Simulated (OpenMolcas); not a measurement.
**A workflow on singlet CN+**

We compute a single-point energy (UHF/STO-3G), then the energy (CASSCF(6,6)/STO-3G), then a single-point energy (CASPT2(6,6)/STO-3G), then the energy (SC-NEVPT2(6,6)/STO-3G), then a single-point energy (MRCI(6,6)/STO-3G) of singlet CN+. 

The calculation is run with OpenMolcas 26.06.

## 1. The molecule

CN+ has 2 atoms, charge +1, and is taken as a singlet. SMILES of the parent species: `[C]#N`. The shape is that of a PBE0-D4/def2-TZVP optimisation. That shape belongs to the parent species and isn't relaxed for this state.

Bond lengths: C1–N2 1.160 Å.

## 2. The energy at UHF/STO-3G (run 1)

step1.inp reads:

```
&gateway
 baslib
 $CurrDir
 basisset
 C.STO-3G....
 C1 0.495600 -0.160400 0.255200 angstrom
 End of Basis
 basisset
 N.STO-3G....
 N2 -0.495600 0.160400 -0.255200 angstrom
 End of Basis

&seward

&scf
 uhf
 charge
 1
 scramble
 0.25
 prorbitals
 1 1
```

The basis set STO-3G is read from a file made from the Basis Set Exchange's data (not shown).

The run is started by

```sh
$ export MOLCAS_MEM=1860
$ pymolcas step1.inp > step1.log
```

Output:

```text
--- Start Module: gateway ---
[...]
--- Stop Module: gateway /rc=_RC_ALL_IS_WELL_ ---
--- Start Module: seward ---
[...]
      Basis functions           10
--- Stop Module: seward /rc=_RC_ALL_IS_WELL_ ---
--- Start Module: scf ---
[...]
       Convergence after  34 Iterations
[...]
::    Total SCF energy                                -90.6171102287
[...]
      Total spin, S                                     0.8623898441
[...]
      Total electronic charge=   12.000000
      Total            charge=    1.000000
[...]
      Dipole Moment (debye):
      Origin of the operator (angstrom)=   -0.0382    0.0124   -0.0197
                   X=  4.6028E-01               Y= -1.4896E-01               Z=  2.3702E-01           Total=  5.3873E-01
      Center of Charge (angstrom)
[...]
--- Stop Module: scf /rc=_RC_ALL_IS_WELL_ ---
[...]
```

Run time: 1.8 s. Hardware: 1 thread of Arm Neoverse V2, shared host; peak memory 0.37 GiB.

## 3. A single-point energy at CASSCF(6,6)/STO-3G (run 2)

step2.inp reads:

```
* CN CASSCF

&GATEWAY
  BasLib=$CurrDir
  BasisSet
  C.STO-3G....
  C1 0.495600 -0.160400 0.255200 angstrom
  End of Basis
  BasisSet
  N.STO-3G....
  N2 -0.495600 0.160400 -0.255200 angstrom
  End of Basis

&SEWARD

&RASSCF
  FileOrb=$CurrDir/step1.UnaOrb
  Spin=1
  Nactel=6 0 0
  Inactive=3
  Ras2=6
  OrbListing=Nothing
```

The basis set STO-3G is read from a file made from the Basis Set Exchange's data (not shown).

The run is started by

```sh
$ export MOLCAS_MEM=1860
$ pymolcas step2.inp > step2.log
```

Output:

```text
--- Start Module: gateway ---
[...]
--- Stop Module: gateway /rc=_RC_ALL_IS_WELL_ ---
--- Start Module: seward ---
[...]
      Basis functions           10
--- Stop Module: seward /rc=_RC_ALL_IS_WELL_ ---
--- Start Module: rasscf ---
[...]
      Number of active orbitals                  6
[...]
      Spin quantum number                      0.0
[...]
      Active orbitals                            6
[...]
      Number of CSFs                           175
[...]
      Number of root(s) required                 1
[...]
      Convergence after  8 iterations
[...]
      printout of CI-coefficients larger than  0.05 for root  1
      energy=     -90.726656
      conf/sym  111111     Coeff  Weight
             1  222000  -0.85209 0.72606
            11  220200   0.34114 0.11637
            18  2udud0  -0.19520 0.03810
            26  u2du0d   0.19520 0.03810
            31  202020   0.12596 0.01587
            39  ud20ud  -0.11307 0.01278
[...]
      Natural orbitals and occupation numbers for root  1
      sym 1:   1.881500   1.881500   1.641017   0.359609   0.118187   0.118187
      ************************************************************************************************************************
      *                                                    Final results                                                     *
[...]
::    RASSCF root number  1 Total energy:    -90.72665579
[...]
      Total electronic charge=   12.000000
      Total            charge=    1.000000
[...]
      Dipole Moment (debye):
      Origin of the operator (angstrom)=   -0.0382    0.0124   -0.0197
                   X=  8.4869E-01               Y= -2.7468E-01               Z=  4.3702E-01           Total=  9.9333E-01
      Center of Charge (angstrom)
[...]
--- Stop Module: rasscf /rc=_RC_ALL_IS_WELL_ ---
[...]
```

Run time: 1.5 s. Hardware: 1 thread of Arm Neoverse V2, shared host; peak memory 0.37 GiB.

## 4. The energy at CASPT2(6,6)/STO-3G (run 3)

step3.inp reads:

```
&GATEWAY
 BASLIB=$CurrDir
 BASISSET
 C.STO-3G....
 C1 0.495600 -0.160400 0.255200 angstrom
 End of Basis
 BASISSET
 N.STO-3G....
 N2 -0.495600 0.160400 -0.255200 angstrom
 End of Basis

&SEWARD

&RASSCF
 FILEORB=$CurrDir/step2.RasOrb
 SPIN=1
 NACTEL=6 0 0
 INACTIVE=3
 RAS2=6
 ORBLISTING=Nothing

&CASPT2
 IMAGINARY=0.1
 FROZEN=2
```

The basis set STO-3G is read from a file made from the Basis Set Exchange's data (not shown).

The run is started by

```sh
$ export MOLCAS_MEM=1860
$ pymolcas step3.inp > step3.log
```

Output:

```text
--- Start Module: gateway ---

                                              &GATEWAY

                       available to each process: 1.9 GB of memory, 1 thread

 Basis Set     1 Label: C.STO-3G....
 Basis set is read from library:.
 basistype.tbl is not found

 Basis Set     2 Label: N.STO-3G....
 Basis set is read from library:.
 basistype.tbl is not found

++    Symmetry information:
      ---------------------

                    Character Table for C1

                             E
                    a        1  x, y, xy, Rz, z, xz, Ry, yz, Rx, I
--

++    Basis set information:
      ----------------------

      Basis set label: C.STO-3G.........

      Electronic valence basis set:
      ------------------
      Associated Effective Charge   6.000000 au
      Associated Actual Charge      6.000000 au
      Nuclear Model: Point charge

      Shell  nPrim  nBasis  Cartesian Spherical Contaminant
         s       6       2        X
         p       3       1        X

      Basis set label: N.STO-3G.........

[... 72 lines left out ...]
      Nuclear repulsion energy =   19.15774157
[... 77 lines left out ...]
      Convergence after  4 iterations
[... 10 lines left out ...]
      printout of CI-coefficients larger than  0.05 for root  1
[... 1 line left out ...]
      conf/sym  111111     Coeff  Weight
[... 10 lines left out ...]
      *                                                    Final results                                                     *
[... 6 lines left out ...]
      RASSCF energy for state  1                    -90.72665579
[... 12 lines left out ...]
::    RASSCF root number  1 Total energy:    -90.72665579
[... 29 lines left out ...]
      Dipole Moment (debye):
[... 15 lines left out ...]
      Spin density orbitals for root   1 are written to the SPDORB.1 file
[... 52 lines left out ...]
      Imaginary shift                            0.10
[... 3 lines left out ...]
--------------------------------------------------------------------------------
 Estimated memory requirements:
  POLY3 :                   262414
  RHS:                      273996
  SIGMA :                   250864
  PRPCTL:                        0
 Available workspace:    232487158

++ CASPT2 computation for group   1

********************************************************************************
 Multi-State initialization phase begins for group   1
--------------------------------------------------------------------------------
********************************************************************************
 Compute H0 matrices for state    1
--------------------------------------------------------------------------------
--------------------------------------------------------------------------------
 H0 matrices have been computed.

********************************************************************************
  CASPT2 EQUATION SOLUTION
--------------------------------------------------------------------------------
 Invalid disk address                    -8
 I/O error in DaFile_checkarg
 Unit =                    45

--- Stop Module: caspt2 /rc=-6 ---

.########################.
.# Non-zero return code #.
.########################.

    Timing: Wall=1.25 User=1.03 System=0.21
```

It took 1.4 s on 1 thread of Arm Neoverse V2, shared host; peak memory 0.37 GiB.

The run ended with an error.

## 5. The energy at SC-NEVPT2(6,6)/STO-3G (run 4)

step4.input reads:

```
&GATEWAY
 BasLib = $CurrDir
 BasisSet
 C.STO-3G....
 C1 0.495600 -0.160400 0.255200 angstrom
 End of Basis
 BasisSet
 N.STO-3G....
 N2 -0.495600 0.160400 -0.255200 angstrom
 End of Basis

&SEWARD

&RASSCF
 FileOrb = $CurrDir/step2.RasOrb
 Spin = 1
 Nactel = 6 0 0
 Inactive = 3
 Ras2 = 6
 OrbListing = Nothing

&CASPT2
 SC-NEVPT2
 Frozen = 2
```

The basis set STO-3G is read from a file made from the Basis Set Exchange's data (not shown).

The run is started by

```sh
$ export MOLCAS_MEM=1860
$ pymolcas step4.input > step4.log
```

Output:

```text
--- Start Module: gateway ---
[...]
--- Stop Module: gateway /rc=_RC_ALL_IS_WELL_ ---
[...]
      Basis functions           10
[...]
--- Start Module: rasscf ---
[...]
      Number of active orbitals                  6
[...]
      Spin quantum number                      0.0
[...]
      Active orbitals                            6
[...]
      Number of CSFs                           175
[...]
      Number of root(s) required                 1
[...]
      Convergence after  4 iterations
[...]
      printout of CI-coefficients larger than  0.05 for root  1
      energy=     -90.726656
      conf/sym  111111     Coeff  Weight
             1  222000  -0.85209 0.72606
            11  220200   0.34114 0.11637
            18  2udud0  -0.19382 0.03757
            26  u2du0d   0.19382 0.03757
            31  202020   0.12437 0.01547
            39  ud20ud  -0.10988 0.01207
[...]
      Natural orbitals and occupation numbers for root  1
      sym 1:   1.881500   1.881500   1.641017   0.359609   0.118187   0.118187
      ************************************************************************************************************************
      *                                                    Final results                                                     *
[...]
::    RASSCF root number  1 Total energy:    -90.72665579
[...]
      Total electronic charge=   12.000000
      Total            charge=    1.000000
[...]
      Dipole Moment (debye):
      Origin of the operator (angstrom)=   -0.0382    0.0124   -0.0197
                   X=  8.4869E-01               Y= -2.7468E-01               Z=  4.3701E-01           Total=  9.9333E-01
      Center of Charge (angstrom)
[...]
--- Stop Module: rasscf /rc=_RC_ALL_IS_WELL_ ---
--- Start Module: caspt2 ---
[...]
 ###    WARNING: User changed nr of frozen orbitals.                         ###
 ###############################################################################
[...]
      E2 (Variational):          -0.0227909236
[...]
      E2 (Variational):          -0.0225940814
      Total energy:             -90.7492498684
[...]
      Reference weight:           0.99243
[...]
::    SC-NEVPT2 Root  1     Total energy:    -90.74924987
[...]
--- Stop Module: caspt2 /rc=_RC_ALL_IS_WELL_ ---
[...]
```

Run time: 1.6 s. Hardware: 1 thread of Arm Neoverse V2, shared host; peak memory 0.37 GiB.

## 6. The energy at MRCI(6,6)/STO-3G (run 5)

step5.input reads:

```
* CN MRCI
>>> EXPORT MOLCAS_PRINT=2
&GATEWAY
BASLIB
$CurrDir
BASISSET
C.STO-3G....
C1 0.495600 -0.160400 0.255200 angstrom
End of Basis
BASISSET
N.STO-3G....
N2 -0.495600 0.160400 -0.255200 angstrom
End of Basis
&SEWARD
&RASSCF
FILEORB
$CurrDir/step2.RasOrb
SPIN
1
NACTEL
6 0 0
INACTIVE
3
RAS2
6
ORBLISTING
Nothing
&MOTRA
LUMORB
FROZEN
2
&GUGA
ELECTRONS
8
SPIN
1
INACTIVE
1
ACTIVE
6
CIALL
1
&MRCI
SDCI
```

The basis set STO-3G is read from a file made from the Basis Set Exchange's data (not shown).

The run is started by

```sh
$ export MOLCAS_MEM=1860
$ pymolcas step5.input > step5.log
```

Output:

```text
--- Start Module: gateway ---
[...]
--- Stop Module: gateway /rc=_RC_ALL_IS_WELL_ ---
[...]
      Basis functions           10
[...]
      Number of active orbitals                  6
[...]
      Spin quantum number                      0.0
[...]
      Active orbitals                            6
[...]
      Number of CSFs                           175
[...]
      Number of root(s) required                 1
[...]
      Convergence after  4 iterations
[...]
      printout of CI-coefficients larger than  0.05 for root  1
      energy=     -90.726656
      conf/sym  111111     Coeff  Weight
             1  222000  -0.85209 0.72606
            11  220200   0.34114 0.11637
            18  2udud0  -0.19382 0.03757
            26  u2du0d   0.19382 0.03757
            31  202020   0.12437 0.01547
            39  ud20ud  -0.10988 0.01207
[...]
      Natural orbitals and occupation numbers for root  1
      sym 1:   1.881500   1.881500   1.641017   0.359609   0.118187   0.118187
      ************************************************************************************************************************
      *                                                    Final results                                                     *
[...]
::    RASSCF root number  1 Total energy:    -90.72665579
[...]
      Dipole Moment (debye):
      Origin of the operator (angstrom)=   -0.0382    0.0124   -0.0197
                   X=  8.4869E-01               Y= -2.7468E-01               Z=  4.3701E-01           Total=  9.9333E-01
      Center of Charge (angstrom)
[...]
      *** WARNING: Default frozen orbitals is overwritten by user input.
      *** Default values:   2
[...]
--- Start Module: guga ---
[...]
--- Stop Module: guga /rc=_RC_ALL_IS_WELL_ ---
--- Start Module: mrci ---
[...]
       (But an ACPF correction will be computed)
       USE THE DEFAULT ACPF G-VALUE GFAC=  0.25000000000000000
[...]
                      CI ENERGY:   -90.75620083
[...]
                ACPF CORRECTION:    -0.00030342
[...]
      Total electronic charge=   12.000000
      Total            charge=    1.000000
[...]
     ACPF CORRECTION:     -0.00030342
[...]
  CI State   1     Total energy:    -90.75620083     QDav:     -0.00040595     QACPF:     -0.00030342
[...]
--- Stop Module: mrci /rc=_RC_ALL_IS_WELL_ ---
[...]
```

Wall time 1.9 s (1 thread of Arm Neoverse V2, shared host); peak memory 0.37 GiB.

## 7. Outcome

| quantity | value |
| --- | --- |
| run 1, UHF/STO-3G: total energy | -90.61711 Eh |
| run 1, UHF/STO-3G: HOMO energy | -24.97 eV |
| run 1, UHF/STO-3G: LUMO energy | -9.31 eV |
| run 1, UHF/STO-3G: HOMO–LUMO gap | 15.66 eV |
| run 1, UHF/STO-3G: ⟨S²⟩ | 1.606 |
| run 2, CASSCF(6,6)/STO-3G: total energy | -90.72666 Eh |
| run 4, SC-NEVPT2(6,6)/STO-3G: total energy | -90.74925 Eh |
| run 5, MRCI(6,6)/STO-3G: total energy | -90.75620 Eh |
| run 3, CASPT2(6,6)/STO-3G | no result (crashed) |

⟨S²⟩ (run 1, UHF/STO-3G) is 1.61 where a pure singlet has 0.00: the reference is spin-contaminated. 1 of the 5 runs did not end normally.
